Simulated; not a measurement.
Structure relaxation of BiB2

These are results of DFT PBE, scalar-relativistic, plane waves, PAW, not measurements. Cutoff 420 eV, Γ-centred k mesh, Gaussian smearing, no spin polarisation in the final step.

The start puts BiB2 on the cadmium chloride structure type (R-3m, No. 166), with Bi in place of Cd, B in place of Cl, at a guessed volume.

```yaml
crystal:
  lattice:
    - [1.62891, 0.94045, 4.91971]
    - [-1.62891, 0.94045, 4.91971]
    - [0.00000, -1.88090, 4.91971]
  atoms:
    - { symbol: B, position: [0.75000, 0.75000, 0.75000] }
    - { symbol: B, position: [0.25000, 0.25000, 0.25000] }
    - { symbol: Bi, position: [0.00000, 0.00000, 0.00000] }
```

Cell and atoms relax at zero pressure; the relaxation can't lower the symmetry of the start. After a coarse first stage the cell is made exact in the group found at 0.06 Å.

The zero of energy is the elements' standard structures at the same level; no fitted shifts are applied.

(1) Which crystal results?

(2) What are its volume, energy, density and gap?

Results:

(1) It keeps R-3m (No. 166), but not the shape of the type it started on. Conventional cell: a = 3.160 Å, c = 15.512 Å. B has 3 B at 1.82 Å; Bi has 2 B at 2.57 Å, 6 Bi at 3.16 Å and 6 B at 3.18 Å.

Space group R-3m:H (No. 166). a = 3.160 Å, b = 3.160 Å, c = 15.512 Å, α = 90.00°, β = 90.00°, γ = 120.00°
```
atom site symmetry x y z
   B    6c        3m  0.0000  0.0000  0.8343
  Bi    3a       -3m  0.0000  0.0000  0.0000
```

(2) The volume per atom is 14.90 Å³ and the density is 8.57 g/cm³. The energy over the elements is 0.71 eV/atom and the gap on the 18×18×18 mesh is 0 eV (a metal).

The final run used a 18×18×18 mesh on its 3-atom cell and 0.10 eV smearing. The k mesh leaves about 4 meV/atom of noise in metals. Spin–orbit coupling is left out. A structure relaxed within its symmetry needn't be a true minimum.

Cost: 3 runs of about 1.8 core-minutes in all, on Arm Neoverse V2 (shared hosts).